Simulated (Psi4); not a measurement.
Intended: CHN, charge -1, doublet, at the geometry of the source list (a state made from the parent by changing its charge; the spin is typed, not shown lowest) (a gas-phase anion, which may not be bound at this level), MP2/STO-3G in Psi4.

Psi4 was given this input:
```
memory 2 GB

molecule mol {
-1 4
  C     1.088800    0.186900    0.000000
  N    -0.052700   -0.009000    0.000000
  H    -1.036200   -0.177900   -0.000000
}

set basis sto-3g
set reference uhf

energy('mp2')
print_variables()
```

What the program printed (banner, timings and long lists left out):

```
    SCF Algorithm Type (re)set to DF.

   => Loading Basis Set <=

    Name: STO-3G
    Role: ORBITAL
    Keyword: BASIS

         ---------------------------------------------------------
                                   SCF
               by Justin Turney, Rob Parrish, Andy Simmonett
                          and Daniel G. A. Smith
                              UHF Reference
         ---------------------------------------------------------

  ==> Geometry <==

    Molecular point group: cs
    Full point group: C1

    Geometry (in Angstrom), charge = -1, multiplicity = 4:

       Center              X                  Y                   Z               Mass
    ------------   -----------------  -----------------  -----------------  -----------------
         C            0.000004242803     0.000000000000     0.680878734093    12.000000000000
         N            0.000004242803     0.000000000000    -0.477309100414    14.003074004430
         H           -0.000109469322     0.000000000000    -1.475206613724     1.007825032230

  Running in cs symmetry.

  Rotational constants: A = 1696896847.12437  B =      1.53998  C =      1.53998 [cm^-1]
  Rotational constants: A = 50871687677186.64844  B =  46167.45893  C =  46167.45889 [MHz]
  Nuclear repulsion =   24.374493650892578

  Charge       = -1
  Multiplicity = 4
  Electrons    = 15
  Nalpha       = 9
  Nbeta        = 6

  ==> Algorithm <==

  SCF Algorithm Type is DF.
  DIIS enabled.
  MOM disabled.
  Fractional occupation disabled.
  Guess Type is SAD.
  Energy threshold   = 1.00e-08
  Density threshold  = 1.00e-08
  Integral threshold = 1.00e-12

  ==> Primary Basis <==

  Basis Set: STO-3G
    Blend: STO-3G
    Number of shells: 7
    Number of basis functions: 11
    Number of Cartesian functions: 11
    Spherical Harmonics?: true
    Max angular momentum: 1

   => Loading Basis Set <=

    Name: (STO-3G AUX)
    Role: JKFIT
    Keyword: DF_BASIS_SCF

  ==> Integral Setup <==

  SCF_SUBTYPE=INCORE selected. In-core MEM_DF algorithm will be used.
  Using in-core AOs.

  ==> MemDFJK: Density-Fitted J/K Matrices <==

    J tasked:                   Yes
    K tasked:                   Yes
    wK tasked:                   No
    Algorithm:                 Core
    Schwarz Cutoff:           1E-12
    Mask sparsity (%):       0.0000
    Fitting Condition:        1E-10

   => Auxiliary Basis Set <=

  Basis Set: (STO-3G AUX)
    Blend: DEF2-UNIVERSAL-JKFIT
    Number of shells: 56
[...]
  @DF-UHF Final Energy:   -91.09774454378683
    Total Energy =                        -91.0977445437868312
[...]
 Magnitude           :                                                    0.1584190

 ------------------------------------------------------------------------------------

  //>>>>>>>>>>>>>>>>>>>>>>>>>>>>>>>>>>>//
  //               DFMP2               //
  //<<<<<<<<<<<<<<<<<<<<<<<<<<<<<<<<<<<//

   => Loading Basis Set <=

    Name: (STO-3G AUX)
    Role: RIFIT
    Keyword: DF_BASIS_MP2

	 --------------------------------------------------------
	                          DF-MP2
	      2nd-Order Density-Fitted Moller-Plesset Theory

	        Rob Parrish, Justin Turney, Andy Simmonett,
	           Ed Hohenstein, and C. David Sherrill
	 --------------------------------------------------------

	 --------------------------------------------------------
	                 NBF =    11, NAUX =   110
	 --------------------------------------------------------
	   CLASS    FOCC     OCC    AOCC    AVIR     VIR    FVIR
	   ALPHA       0       9       9       2       2       0
	    BETA       0       6       6       5       5       0
	 --------------------------------------------------------

	-----------------------------------------------------------
	 ==================> DF-MP2 Energies <====================
	-----------------------------------------------------------
	 Reference Energy          =     -91.0977445437868312 [Eh]
	 Singles Energy            =      -0.0000000000000000 [Eh]
	 Same-Spin Energy          =      -0.0131347572095485 [Eh]
	 Opposite-Spin Energy      =      -0.0322929890694691 [Eh]
	 Correlation Energy        =      -0.0454277462790176 [Eh]
	 Total Energy              =     -91.1431722900658485 [Eh]
	-----------------------------------------------------------
	 ================> DF-SCS-MP2 Energies <==================
	-----------------------------------------------------------
	 SCS Same-Spin Scale       =       0.3333333333333333 [-]
	 SCS Opposite-Spin Scale   =       1.2000000000000000 [-]
	 SCS Same-Spin Energy      =      -0.0043782524031828 [Eh]
	 SCS Opposite-Spin Energy  =      -0.0387515868833629 [Eh]
	 SCS Correlation Energy    =      -0.0431298392865458 [Eh]
	 SCS Total Energy          =     -91.1408743830733812 [Eh]
	-----------------------------------------------------------

  Variable Map:
  ----------------------------------------------------------------------------
[...]
  Array Variable Map:
  ----------------------------------------------------------------------------
[...]
[...]
```

Q: Diagnose this run.

A: The multiplicity was typed as 4. The run ends without an error, but with the wrong result: -91.14317 Eh against -91.37313 Eh for the correct input (144.3 kcal/mol). Signs: <S^2> 3.75 in place of 0.75; MP2 correlation energy -0.0454 Eh in place of -0.0779 Eh. Mend: -1 2.
```diff
 molecule mol {
--1 4
+-1 2
```
